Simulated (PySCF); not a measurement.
All values below come from B3LYP-D3(BJ)/def2-TZVP in PySCF 2.14.0. All species are isolated molecules in the gas phase. 

Reference species (SMILES): `C[O+]` (charge +1, multiplicity 3).

The highest occupied spin orbital comes out as -18.63 eV.

After one change: the highest occupied spin orbital increases by 3.19 eV.

Task: Name the change that produced these shifts. The new species is one of these.
A. `[OH+]`
B. `C[S+]`
C. `C=C[O+]`
D. `[SiH3][S+]`

Result: C, `C=C[O+]`
